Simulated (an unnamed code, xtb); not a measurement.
## C3H5F2: where a starting geometry ends

The starting geometry of this gas-phase doublet has its atoms placed at random.

```xyz
10

C    -0.3400    0.3103   -0.3773
C     0.9795    0.6352    0.7779
C     0.4834    0.5726   -1.8205
F     1.1593   -0.0858   -0.7528
F     0.1120   -1.2583    0.5723
H    -0.1350    0.9795    1.3694
H     0.0998   -2.1938    0.9035
H     1.1773    1.3981    0.3212
H    -0.0995    0.0804   -2.5335
H     1.5714   -0.9704   -0.9604
```

**Question.** Guess where an optimisation with r2SCAN-D4/def2-SVP ends from this start.

**Answer.** It falls apart into C3H3 + FH + FH. Distances that change by over a tenth: C1–C3 (1.68 → 1.24 Å), C1–F4 (1.60 → 3.72 Å), C2–H6 (1.31 → 1.09 Å), C2–H8 (0.91 → 1.10 Å). Contacts that open: C3–F4 (1.42 → 4.51 Å). Contacts that close: C1–C2 (1.78 → 1.37 Å).

The energy falls by 19.90 eV over 41 steps:

| step | E − E(last) (eV) |
| --- | --- |
| 1 | 19.902 |
| 5 | 3.213 |
| 10 | 0.739 |
| 14 | 0.360 |
| 19 | 0.229 |
| 23 | 0.068 |
| 28 | 0.011 |
| 32 | 0.003 |
| 37 | 0.000 |
| 41 | 0.000 |

Final geometry (Å):

```tsv
atom	x (Å)	y (Å)	z (Å)
C	-0.3831	0.7064	-0.4061
C	0.5103	1.2168	0.5001
C	-1.1573	0.1970	-1.2294
F	2.7343	-0.9859	0.7113
F	0.9607	-1.8132	-0.9572
H	0.3340	2.1959	0.9546
H	0.3143	-1.1150	-0.9902
H	1.4059	0.6436	0.7700
H	-1.8670	-0.1844	-1.9421
H	2.1561	-1.3933	0.0889
```

From the same start GFN2-xTB reaches the same bonding as this run.

From so rough a start the end depends on the optimiser's path, so another program may land elsewhere. No frequencies were run, so the end isn't proven a minimum. Open shells are spin-unrestricted. Run with the unnamed code, 3.1 min on 2 threads of Arm Neoverse V2, on a shared host.
